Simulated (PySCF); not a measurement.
# Solver options tried on AlS, part 2 of 4

PySCF 2.14.0; each run moves one setting of the base script, with the edits that it forces. The steps go on from the part before.

### 4 Initial guess 1e

Edit 2 changes initial guess: minao → 1e.

Input file input.py:

```python
from pyscf import gto, scf
from pyscf.geomopt.geometric_solver import optimize

mol = gto.M(
    atom='Al 0 0 0; S 0 0 2.256',
    basis='cc-pvdz-dk',
    charge=0,
    spin=1,
    verbose=4,
)
mf = scf.UHF(mol)
mf = mf.sfx2c1e()
mf = mf.density_fit(auxbasis='def2-universal-jkfit')
mf.init_guess = '1e'
mf.kernel()
mol_eq = optimize(mf, maxsteps=30)
print('optimised geometry (angstrom)')
print(mol_eq.tostring('raw'))
print('orbital energies (hartree):', [e[max(0, n-3):n+3].round(4) for e, n in zip(mf.mo_energy, mol.nelec)])
```

Command:

```
python input.py
```

What it wrote:

```text
[... 22 set-up lines left out, the same as in an earlier log ...]
initial guess = 1e
damping factor = 0
[... 2 set-up lines left out, the same as in an earlier log ...]
diis_start_cycle = 1
[... 12 set-up lines left out, the same as in an earlier log ...]
Initial guess from hcore.
[... the frontier-level lines of each cycle are left out ...]
[... 1 set-up line left out, the same as in an earlier log ...]
[... 3 set-up lines left out, the same as in an earlier log ...]
init E= -635.049808926694
cycle= 1 E= -631.422230324298  delta_E= 3.63  |g|= 1.87  |ddm|= 8.59
cycle= 2 E= -636.743579219344  delta_E= -5.32  |g|= 1.76  |ddm|= 6.51
cycle= 3 E= -640.225453480083  delta_E= -3.48  |g|= 0.796  |ddm|= 2.57
cycle= 4 E= -640.805405756392  delta_E= -0.58  |g|= 0.309  |ddm|= 1.03
cycle= 5 E= -640.942666776642  delta_E= -0.137  |g|= 0.0831  |ddm|= 0.657
cycle= 6 E= -640.951844370848  delta_E= -0.00918  |g|= 0.0364  |ddm|= 0.136
cycle= 7 E= -640.955411456527  delta_E= -0.00357  |g|= 0.0201  |ddm|= 0.089
cycle= 8 E= -640.957512553582  delta_E= -0.0021  |g|= 0.0129  |ddm|= 0.0744
cycle= 9 E= -640.958988411382  delta_E= -0.00148  |g|= 0.00973  |ddm|= 0.0711
cycle= 10 E= -640.960066739258  delta_E= -0.00108  |g|= 0.00461  |ddm|= 0.0895
cycle= 11 E= -640.960193067002  delta_E= -0.000126  |g|= 0.0012  |ddm|= 0.0297
cycle= 12 E= -640.960199121983  delta_E= -6.05e-06  |g|= 0.000771  |ddm|= 0.0165
cycle= 13 E= -640.960202810551  delta_E= -3.69e-06  |g|= 0.000239  |ddm|= 0.00769
cycle= 14 E= -640.960203091683  delta_E= -2.81e-07  |g|= 8.62e-05  |ddm|= 0.00157
cycle= 15 E= -640.960203115623  delta_E= -2.39e-08  |g|= 7.24e-05  |ddm|= 0.000569
cycle= 16 E= -640.960203136299  delta_E= -2.07e-08  |g|= 4.48e-05  |ddm|= 0.000211
cycle= 17 E= -640.960203150892  delta_E= -1.46e-08  |g|= 1.18e-05  |ddm|= 0.000367
cycle= 18 E= -640.9602031517  delta_E= -8.08e-10  |g|= 2.81e-06  |ddm|= 8.08e-05
Extra cycle  E= -640.960203151714  delta_E= -1.47e-11  |g|= 1.72e-06  |ddm|= 5.5e-06
converged SCF energy = -640.960203151714  <S^2> = 0.81030268  2S+1 = 2.05942
Create scanner for <class 'pyscf.df.grad.uhf.Gradients'>
Create scanner for <class 'pyscf.df.df_jk.DFsfX2C1eUHF'>
input.py

Current date and time:

#|     Arguments passed to driver run_optimizer():      |#
logIni                    <dir>
maxiter                   30
----------------------------------------------------------
Custom engine selected.
Bonds will be generated from interatomic distances less than 1.20 times sum of covalent radii
6 internal coordinates being used (instead of 6 Cartesians)
Internal coordinate system (atoms numbered from 1):
Distance 1-2
Translation-X 1-2
Translation-Y 1-2
Translation-Z 1-2
Rotation-A 1-2
Rotation-B 1-2
Rotation-C 1-2
> ===== Optimization Info: ====
> Job type: Energy minimization
> Maximum number of optimization cycles: 30
> Initial / maximum trust radius (Angstrom): 0.100 / 0.300
> Convergence Criteria:
> Will converge when all 5 criteria are reached:
>  |Delta-E| < 1.00e-06
>  RMS-Grad  < 3.00e-04
>  Max-Grad  < 4.50e-04
>  RMS-Disp  < 1.20e-03
>  Max-Disp  < 1.80e-03
> === End Optimization Info ===

Geometry optimization cycle 1
Cartesian coordinates (Angstrom)
 Atom        New coordinates             dX        dY        dZ
  Al   0.000000   0.000000   0.000000    0.000000  0.000000  0.000000
   S   0.000000   0.000000   2.256000    0.000000  0.000000  0.000000

WARN: Mole.unit (angstrom) is changed to Bohr

New geometry
   1 Al     0.000000000000   0.000000000000   0.000000000000 AA    0.000000000000   0.000000000000   0.000000000000 Bohr
   2 S      0.000000000000   0.000000000000   2.256000000000 AA    0.000000000000   0.000000000000   4.263222137019 Bohr

******** <class 'pyscf.scf.hf.DFsfX2C1eUHF_Scanner'> ********
method = DFsfX2C1eUHF_Scanner
initial guess = 1e
damping factor = 0
level_shift factor = 0
DIIS = <class 'pyscf.scf.diis.CDIIS'>
diis_start_cycle = 1
diis_space = 8
diis_damp = 0
SCF conv_tol = 1e-09
SCF conv_tol_grad = None
SCF max_cycles = 50
direct_scf = False
number electrons alpha = 15  beta = 14

******** <class 'pyscf.x2c.sfx2c1e.SpinFreeX2CHelper'> ********
approx = 1e
xuncontract = 1
Set gradient conv threshold to 3.16228e-05
******** <class 'pyscf.df.df.DF'> ********
auxbasis = def2-universal-jkfit
init E= -640.960203151714
cycle= 1 E= -640.960203151721  delta_E= -6.25e-12  |g|= 1.18e-06  |ddm|= 3.14e-06
Extra cycle  E= -640.960203151724  delta_E= -3.18e-12  |g|= 8.37e-07  |ddm|= 2.18e-06
converged SCF energy = -640.960203151724  <S^2> = 0.81030307  2S+1 = 2.0594204

******** <class 'pyscf.grad.rhf.Gradients_Scanner'> for <class 'pyscf.scf.hf.DFsfX2C1eUHF_Scanner'> ********
unit = Eh/Bohr
--------------- DFsfX2C1eUHF_Scanner gradients ---------------
         x                y                z
0 Al     0.0000000000    -0.0000000000    -0.0357289666
1 S    -0.0000000000     0.0000000000     0.0357289666
----------------------------------------------
cycle 1: E = -640.960203152  dE = -640.96  norm(grad) = 0.0505284
Step    0 : Gradient = 3.573e-02/3.573e-02 (rms/max) Energy = -640.9602031517
Hessian Eigenvalues: 5.00000e-02 5.00000e-02 5.00000e-02 ... 5.00000e-02 5.00000e-02 1.63913e-01

Geometry optimization cycle 2
Cartesian coordinates (Angstrom)
 Atom        New coordinates             dX        dY        dZ
  Al  -0.000000   0.000000   0.057674   -0.000000  0.000000  0.057674
   S   0.000000  -0.000000   2.198326    0.000000 -0.000000 -0.057674
New geometry
   1 Al    -0.000000000110   0.000000000057   0.057673714076 AA   -0.000000000208   0.000000000108   0.108987524190 Bohr
   2 S      0.000000000110  -0.000000000057   2.198326285924 AA    0.000000000207  -0.000000000108   4.154234612828 Bohr

******** <class 'pyscf.scf.hf.DFsfX2C1eUHF_Scanner'> ********
method = DFsfX2C1eUHF_Scanner
initial guess = 1e
damping factor = 0
level_shift factor = 0
DIIS = <class 'pyscf.scf.diis.CDIIS'>
diis_start_cycle = 1
diis_space = 8
diis_damp = 0
SCF conv_tol = 1e-09
SCF conv_tol_grad = None
SCF max_cycles = 50
direct_scf = False
number electrons alpha = 15  beta = 14

******** <class 'pyscf.x2c.sfx2c1e.SpinFreeX2CHelper'> ********
approx = 1e
xuncontract = 1
Set gradient conv threshold to 3.16228e-05
******** <class 'pyscf.df.df.DF'> ********
auxbasis = def2-universal-jkfit
init E= -641.010780976837
cycle= 1 E= -640.965241724789  delta_E= 0.0455  |g|= 0.022  |ddm|= 0.0632
cycle= 2 E= -640.965961156628  delta_E= -0.000719  |g|= 0.0138  |ddm|= 0.041
cycle= 3 E= -640.96621631137  delta_E= -0.000255  |g|= 0.00742  |ddm|= 0.0165
cycle= 4 E= -640.966519760578  delta_E= -0.000303  |g|= 0.00579  |ddm|= 0.0245
cycle= 5 E= -640.966855111589  delta_E= -0.000335  |g|= 0.00274  |ddm|= 0.0427
cycle= 6 E= -640.966941896416  delta_E= -8.68e-05  |g|= 0.000853  |ddm|= 0.0305
cycle= 7 E= -640.966945485454  delta_E= -3.59e-06  |g|= 0.000518  |ddm|= 0.00434
cycle= 8 E= -640.966947114241  delta_E= -1.63e-06  |g|= 0.000274  |ddm|= 0.00246
cycle= 9 E= -640.966947802252  delta_E= -6.88e-07  |g|= 0.000111  |ddm|= 0.00208
cycle= 10 E= -640.966947899469  delta_E= -9.72e-08  |g|= 3.56e-05  |ddm|= 0.000863
cycle= 11 E= -640.966947906225  delta_E= -6.76e-09  |g|= 8.58e-06  |ddm|= 0.000235
cycle= 12 E= -640.96694790641  delta_E= -1.84e-10  |g|= 2.15e-06  |ddm|= 3.31e-05
Extra cycle  E= -640.966947906418  delta_E= -8.07e-12  |g|= 1.11e-06  |ddm|= 4.89e-06
converged SCF energy = -640.966947906418  <S^2> = 0.79038485  2S+1 = 2.0399851

******** <class 'pyscf.grad.rhf.Gradients_Scanner'> for <class 'pyscf.scf.hf.DFsfX2C1eUHF_Scanner'> ********
unit = Eh/Bohr
--------------- DFsfX2C1eUHF_Scanner gradients ---------------
         x                y                z
0 Al    -0.0000000000     0.0000000000    -0.0243221272
1 S     0.0000000000    -0.0000000000     0.0243221272
----------------------------------------------
cycle 2: E = -640.966947906  dE = -0.00674475  norm(grad) = 0.0343967
Step    1 : Displace = 5.767e-02/5.767e-02 (rms/max) Trust = 1.000e-01 (=) Grad = 2.432e-02/2.432e-02 (rms/max) E (change) = -640.9669479064 (-6.745e-03) Quality = 1.732
Hessian Eigenvalues: 5.00000e-02 5.00000e-02 5.00000e-02 ... 5.00000e-02 5.00000e-02 5.23309e-02

Geometry optimization cycle 3
Cartesian coordinates (Angstrom)
 Atom        New coordinates             dX        dY        dZ
  Al  -0.000000  -0.000000   0.180648    0.000000 -0.000000  0.122974
   S   0.000000   0.000000   2.075352   -0.000000  0.000000 -0.122974
New geometry
   1 Al    -0.000000000095  -0.000000000199   0.180647954688 AA   -0.000000000179  -0.000000000377   0.341375159322 Bohr
   2 S      0.000000000095   0.000000000199   2.075352045311 AA    0.000000000180   0.000000000376   3.921846977695 Bohr

******** <class 'pyscf.scf.hf.DFsfX2C1eUHF_Scanner'> ********
method = DFsfX2C1eUHF_Scanner
initial guess = 1e
damping factor = 0
level_shift factor = 0
DIIS = <class 'pyscf.scf.diis.CDIIS'>
diis_start_cycle = 1
diis_space = 8
diis_damp = 0
SCF conv_tol = 1e-09
SCF conv_tol_grad = None
SCF max_cycles = 50
direct_scf = False
number electrons alpha = 15  beta = 14

******** <class 'pyscf.x2c.sfx2c1e.SpinFreeX2CHelper'> ********
approx = 1e
xuncontract = 1
Set gradient conv threshold to 3.16228e-05
******** <class 'pyscf.df.df.DF'> ********
auxbasis = def2-universal-jkfit
init E= -641.076130432418
cycle= 1 E= -640.952876372408  delta_E= 0.123  |g|= 0.047  |ddm|= 0.144
cycle= 2 E= -640.955991032388  delta_E= -0.00311  |g|= 0.0288  |ddm|= 0.0842
cycle= 3 E= -640.957027970344  delta_E= -0.00104  |g|= 0.015  |ddm|= 0.0338
cycle= 4 E= -640.958152507447  delta_E= -0.00112  |g|= 0.0106  |ddm|= 0.0498
cycle= 5 E= -640.95899708371  delta_E= -0.000845  |g|= 0.00504  |ddm|= 0.0645
cycle= 6 E= -640.959142207194  delta_E= -0.000145  |g|= 0.00276  |ddm|= 0.0264
cycle= 7 E= -640.959182902279  delta_E= -4.07e-05  |g|= 0.00163  |ddm|= 0.0112
cycle= 8 E= -640.959204345284  delta_E= -2.14e-05  |g|= 0.000862  |ddm|= 0.0106
cycle= 9 E= -640.959209879678  delta_E= -5.53e-06  |g|= 0.000295  |ddm|= 0.00665
cycle= 10 E= -640.959210251221  delta_E= -3.72e-07  |g|= 6.35e-05  |ddm|= 0.00176
cycle= 11 E= -640.959210264553  delta_E= -1.33e-08  |g|= 1.24e-05  |ddm|= 0.000325
cycle= 12 E= -640.959210264965  delta_E= -4.11e-10  |g|= 2.61e-06  |ddm|= 5.23e-05
Extra cycle  E= -640.959210264979  delta_E= -1.4e-11  |g|= 1.27e-06  |ddm|= 6.76e-06
converged SCF energy = -640.959210264979  <S^2> = 0.76237109  2S+1 = 2.0123331

******** <class 'pyscf.grad.rhf.Gradients_Scanner'> for <class 'pyscf.scf.hf.DFsfX2C1eUHF_Scanner'> ********
unit = Eh/Bohr
--------------- DFsfX2C1eUHF_Scanner gradients ---------------
         x                y                z
0 Al     0.0000000000     0.0000000000     0.0837999152
1 S    -0.0000000000    -0.0000000000    -0.0837999152
----------------------------------------------
cycle 3: E = -640.959210265  dE = 0.00773764  norm(grad) = 0.118511
Step    2 : Displace = 1.230e-01/1.230e-01 (rms/max) Trust = 1.414e-01 (+) Grad = 8.380e-02/8.380e-02 (rms/max) E (change) = -640.9592102650 (+7.738e-03) Quality = -1.369
Rejecting step - quality is lower than -1.0
Hessian Eigenvalues: 5.00000e-02 5.00000e-02 5.00000e-02 ... 5.00000e-02 5.00000e-02 5.23309e-02

Geometry optimization cycle 4
Cartesian coordinates (Angstrom)
 Atom        New coordinates             dX        dY        dZ
  Al  -0.000000  -0.000000   0.119161   -0.000000  0.000000 -0.061487
   S   0.000000   0.000000   2.136839    0.000000 -0.000000  0.061487
New geometry
   1 Al    -0.000000000102  -0.000000000027   0.119160834382 AA   -0.000000000193  -0.000000000051   0.225181341756 Bohr
   2 S      0.000000000102   0.000000000027   2.136839165618 AA    0.000000000193   0.000000000051   4.038040795261 Bohr

******** <class 'pyscf.scf.hf.DFsfX2C1eUHF_Scanner'> ********
method = DFsfX2C1eUHF_Scanner
initial guess = 1e
damping factor = 0
level_shift factor = 0
DIIS = <class 'pyscf.scf.diis.CDIIS'>
diis_start_cycle = 1
diis_space = 8
diis_damp = 0
SCF conv_tol = 1e-09
SCF conv_tol_grad = None
SCF max_cycles = 50
direct_scf = False
number electrons alpha = 15  beta = 14

******** <class 'pyscf.x2c.sfx2c1e.SpinFreeX2CHelper'> ********
approx = 1e
xuncontract = 1
Set gradient conv threshold to 3.16228e-05
******** <class 'pyscf.df.df.DF'> ********
auxbasis = def2-universal-jkfit
init E= -640.919007895768
cycle= 1 E= -640.968042642721  delta_E= -0.049  |g|= 0.0262  |ddm|= 0.0727
[...]
cycle= 3 E= -640.969394900253  delta_E= -2.43e-05  |g|= 0.00206  |ddm|= 0.0054
cycle= 4 E= -640.969413790314  delta_E= -1.89e-05  |g|= 0.00161  |ddm|= 0.00576
cycle= 5 E= -640.969434513199  delta_E= -2.07e-05  |g|= 0.000937  |ddm|= 0.009
cycle= 6 E= -640.969444290477  delta_E= -9.78e-06  |g|= 0.00046  |ddm|= 0.00862
cycle= 7 E= -640.969445978584  delta_E= -1.69e-06  |g|= 0.000286  |ddm|= 0.00296
cycle= 8 E= -640.969446795569  delta_E= -8.17e-07  |g|= 0.00011  |ddm|= 0.00238
cycle= 9 E= -640.969446913597  delta_E= -1.18e-07  |g|= 3.51e-05  |ddm|= 0.00103
cycle= 10 E= -640.969446920565  delta_E= -6.97e-09  |g|= 6.41e-06  |ddm|= 0.000249
cycle= 11 E= -640.969446920716  delta_E= -1.51e-10  |g|= 1.43e-06  |ddm|= 3.61e-05
Extra cycle  E= -640.969446920719  delta_E= -3.64e-12  |g|= 6.6e-07  |ddm|= 3.34e-06
converged SCF energy = -640.969446920719  <S^2> = 0.77377227  2S+1 = 2.0236326

******** <class 'pyscf.grad.rhf.Gradients_Scanner'> for <class 'pyscf.scf.hf.DFsfX2C1eUHF_Scanner'> ********
unit = Eh/Bohr
--------------- DFsfX2C1eUHF_Scanner gradients ---------------
         x                y                z
0 Al    -0.0000000000    -0.0000000000    -0.0035338973
1 S     0.0000000000     0.0000000000     0.0035338973
----------------------------------------------
cycle 5: E = -640.969446921  dE = -0.000203017  norm(grad) = 0.00499769
Step    4 : Displace = 1.798e-02/1.798e-02 (rms/max) Trust = 6.149e-02 (=) Grad = 3.534e-03/3.534e-03 (rms/max) E (change) = -640.9694469207 (-2.030e-04) Quality = 0.594
Hessian Eigenvalues: 5.00000e-02 5.00000e-02 5.00000e-02 ... 5.00000e-02 5.00000e-02 1.99921e-01

Geometry optimization cycle 6
Cartesian coordinates (Angstrom)
 Atom        New coordinates             dX        dY        dZ
  Al  -0.000000   0.000000   0.105855    0.000000  0.000000  0.004677
   S   0.000000  -0.000000   2.150145   -0.000000 -0.000000 -0.004677
New geometry
   1 Al    -0.000000000110   0.000000000081   0.105854641258 AA   -0.000000000208   0.000000000153   0.200036280992 Bohr
   2 S      0.000000000110  -0.000000000081   2.150145358741 AA    0.000000000208  -0.000000000154   4.063185856025 Bohr

******** <class 'pyscf.scf.hf.DFsfX2C1eUHF_Scanner'> ********
method = DFsfX2C1eUHF_Scanner
initial guess = 1e
damping factor = 0
level_shift factor = 0
DIIS = <class 'pyscf.scf.diis.CDIIS'>
diis_start_cycle = 1
diis_space = 8
diis_damp = 0
SCF conv_tol = 1e-09
SCF conv_tol_grad = None
SCF max_cycles = 50
direct_scf = False
number electrons alpha = 15  beta = 14

******** <class 'pyscf.x2c.sfx2c1e.SpinFreeX2CHelper'> ********
approx = 1e
xuncontract = 1
Set gradient conv threshold to 3.16228e-05
******** <class 'pyscf.df.df.DF'> ********
auxbasis = def2-universal-jkfit
init E= -640.973607270394
cycle= 1 E= -640.969470803731  delta_E= 0.00414  |g|= 0.00202  |ddm|= 0.00536
cycle= 2 E= -640.969475652581  delta_E= -4.85e-06  |g|= 0.00124  |ddm|= 0.00354
cycle= 3 E= -640.969477346483  delta_E= -1.69e-06  |g|= 0.000564  |ddm|= 0.0014
cycle= 4 E= -640.96947881906  delta_E= -1.47e-06  |g|= 0.000439  |ddm|= 0.00164
cycle= 5 E= -640.969480422947  delta_E= -1.6e-06  |g|= 0.000245  |ddm|= 0.0026
cycle= 6 E= -640.969481069908  delta_E= -6.47e-07  |g|= 0.000119  |ddm|= 0.00224
cycle= 7 E= -640.969481173326  delta_E= -1.03e-07  |g|= 7.54e-05  |ddm|= 0.000693
cycle= 8 E= -640.969481230157  delta_E= -5.68e-08  |g|= 2.83e-05  |ddm|= 0.000634
cycle= 9 E= -640.969481237847  delta_E= -7.69e-09  |g|= 8.16e-06  |ddm|= 0.000265
cycle= 10 E= -640.969481238256  delta_E= -4.09e-10  |g|= 1.62e-06  |ddm|= 6.16e-05
Extra cycle  E= -640.969481238262  delta_E= -5.34e-12  |g|= 8.9e-07  |ddm|= 4.05e-06
converged SCF energy = -640.969481238262  <S^2> = 0.77244814  2S+1 = 2.0223236

******** <class 'pyscf.grad.rhf.Gradients_Scanner'> for <class 'pyscf.scf.hf.DFsfX2C1eUHF_Scanner'> ********
unit = Eh/Bohr
--------------- DFsfX2C1eUHF_Scanner gradients ---------------
         x                y                z
0 Al     0.0000000000    -0.0000000000    -0.0003130231
1 S    -0.0000000000     0.0000000000     0.0003130231
----------------------------------------------
cycle 6: E = -640.969481238  dE = -3.43175e-05  norm(grad) = 0.000442682
Step    5 : Displace = 4.677e-03/4.677e-03 (rms/max) Trust = 6.149e-02 (=) Grad = 3.130e-04/3.130e-04 (rms/max) E (change) = -640.9694812383 (-3.432e-05) Quality = 1.099
Hessian Eigenvalues: 5.00000e-02 5.00000e-02 5.00000e-02 ... 5.00000e-02 5.00000e-02 1.82212e-01

Geometry optimization cycle 7
Cartesian coordinates (Angstrom)
 Atom        New coordinates             dX        dY        dZ
  Al  -0.000000   0.000000   0.106309   -0.000000  0.000000  0.000455
   S   0.000000  -0.000000   2.149691    0.000000 -0.000000 -0.000455
New geometry
   1 Al    -0.000000000114   0.000000000131   0.106309179450 AA   -0.000000000215   0.000000000248   0.200895233688 Bohr
   2 S      0.000000000114  -0.000000000131   2.149690820549 AA    0.000000000215  -0.000000000248   4.062326903329 Bohr

******** <class 'pyscf.scf.hf.DFsfX2C1eUHF_Scanner'> ********
method = DFsfX2C1eUHF_Scanner
initial guess = 1e
damping factor = 0
level_shift factor = 0
DIIS = <class 'pyscf.scf.diis.CDIIS'>
diis_start_cycle = 1
diis_space = 8
diis_damp = 0
SCF conv_tol = 1e-09
SCF conv_tol_grad = None
SCF max_cycles = 50
direct_scf = False
number electrons alpha = 15  beta = 14

******** <class 'pyscf.x2c.sfx2c1e.SpinFreeX2CHelper'> ********
approx = 1e
xuncontract = 1
Set gradient conv threshold to 3.16228e-05
******** <class 'pyscf.df.df.DF'> ********
auxbasis = def2-universal-jkfit
init E= -640.969882741893
cycle= 1 E= -640.969481400725  delta_E= 0.000401  |g|= 0.000197  |ddm|= 0.000521
cycle= 2 E= -640.969481446084  delta_E= -4.54e-08  |g|= 0.000121  |ddm|= 0.000343
cycle= 3 E= -640.969481461887  delta_E= -1.58e-08  |g|= 5.4e-05  |ddm|= 0.000136
cycle= 4 E= -640.969481475261  delta_E= -1.34e-08  |g|= 4.2e-05  |ddm|= 0.000155
cycle= 5 E= -640.969481489788  delta_E= -1.45e-08  |g|= 2.37e-05  |ddm|= 0.000245
cycle= 6 E= -640.96948149589  delta_E= -6.1e-09  |g|= 1.16e-05  |ddm|= 0.000216
cycle= 7 E= -640.969481496895  delta_E= -1.01e-09  |g|= 7.31e-06  |ddm|= 6.93e-05
cycle= 8 E= -640.969481497428  delta_E= -5.32e-10  |g|= 2.75e-06  |ddm|= 6.12e-05
Extra cycle  E= -640.969481497451  delta_E= -2.31e-11  |g|= 2.12e-06  |ddm|= 5.55e-06
converged SCF energy = -640.969481497451  <S^2> = 0.77232671  2S+1 = 2.0222035

******** <class 'pyscf.grad.rhf.Gradients_Scanner'> for <class 'pyscf.scf.hf.DFsfX2C1eUHF_Scanner'> ********
unit = Eh/Bohr
--------------- DFsfX2C1eUHF_Scanner gradients ---------------
         x                y                z
0 Al    -0.0000000000     0.0000000000     0.0000123802
1 S     0.0000000000    -0.0000000000    -0.0000123802
----------------------------------------------
cycle 7: E = -640.969481497  dE = -2.59189e-07  norm(grad) = 1.75082e-05
Step    6 : Displace = 4.545e-04/4.545e-04 (rms/max) Trust = 8.696e-02 (+) Grad = 1.238e-05/1.238e-05 (rms/max) E (change) = -640.9694814975 (-2.592e-07) Quality = 0.964
Hessian Eigenvalues: 5.00000e-02 5.00000e-02 5.00000e-02 ... 5.00000e-02 5.00000e-02 1.82212e-01
Converged! =D

    #| If this code has benefited your research, please support us by citing: |#
    #| Wang, L.-P.; Song, C.C. (2016) "Geometry optimization made simple with |#
    #| translation and rotation coordinates", J. Chem, Phys. 144, 214108.     |#
    #|                                     |#
optimised geometry (angstrom)
Al         -0.00000000        0.00000000        0.10630918
S           0.00000000       -0.00000000        2.14969082
orbital energies (hartree): [array([-0.3702, -0.3475, -0.3475,  0.0256,  0.0256,  0.115 ]), array([-0.4046, -0.3309, -0.3309, -0.034 ,  0.0385,  0.0385])]
```

It took 4.1 s on 1 thread, shared host.

Result: at the starting geometry E(SCF) = -640.960203 Eh (no change), 18 cycles, ⟨S²⟩ = 0.810, optimised bond 2.043 Å in 7 steps; the optimisation lowers the energy by 0.252 eV.

Along the way: (the energy doesn't fall at every step)

| step | energy from step 1 (hartree) |
| --- | --- |
| 1 | 0.000000 |
| 2 | -0.006745 |
| 3 | 0.000993 |
| 4 | -0.009041 |
| 5 | -0.009244 |
| 6 | -0.009278 |
| 7 | -0.009278 |

The bond:

| bond | before (Å) | after (Å) | change (Å) |
| --- | --- | --- | --- |
| Al1–S2 | 2.256 | 2.043 | -0.213 |

(Continued in part 3 of 4.)
